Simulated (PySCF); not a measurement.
N-ethylacetamide, C4H9NO

Geometry:
```csv
atom,x (Å),y (Å),z (Å)
C1,-2.126,-0.231,0.194
C2,-1.127,-0.109,-0.946
N3,0.226,-0.412,-0.550
C4,1.206,0.536,-0.489
C5,2.541,0.024,0.008
O6,1.024,1.693,-0.810
H7,-2.146,-1.253,0.608
H8,-1.873,0.462,1.010
H9,-3.143,0.005,-0.154
H10,-1.100,0.922,-1.326
H11,-1.424,-0.760,-1.787
H12,0.438,-1.348,-0.229
H13,2.457,-0.347,1.041
H14,2.905,-0.804,-0.620
H15,3.264,0.847,-0.021
```

The calculation used TDDFT CAM-B3LYP/def2-TZVPD excited states, vertical, gas phase (PySCF). Geometry: PBE0-D3(BJ)/def2-SVP.

**Question.** Give the one- and two-photon strengths of the lowest singlets.

**Answer.** δ for parallel linear polarisation; σ at the peak of a Lorentzian of half width 0.1 eV, single beam; Ω is circular over linear.
```csv
state,E (eV),f,photon λ (nm),δ (au),σ (GM),Ω,main
S1,5.80,0.001,428,0.62,0.01,1.48,"HOMO−1→LUMO+4 0.50, HOMO−1→LUMO+2 0.10"
S2,6.38,0.006,389,38,0.57,0.72,HOMO→LUMO 0.81
S3,6.75,0.021,367,20.2,0.34,0.27,HOMO−1→LUMO 0.77
S4,7.09,0.180,350,18.3,0.34,1.32,"HOMO→LUMO+1 0.40, HOMO→LUMO+4 0.19"
S5,7.47,0.020,332,92.2,1.89,0.46,"HOMO→LUMO+2 0.40, HOMO→LUMO+3 0.34"
S6,7.58,0.005,327,50.1,1.06,0.79,"HOMO→LUMO+3 0.41, HOMO→LUMO+1 0.24"
```

Among these, the strongest one-photon state is S4, the strongest two-photon state S5, with a dipole change of 4.8 D (relaxed, norm of the difference vector).

Run time: the PySCF run behind this (15 atoms in its input) took 73 s of wall time on one thread of Arm Neoverse V1. The host was shared, so the time is rough.
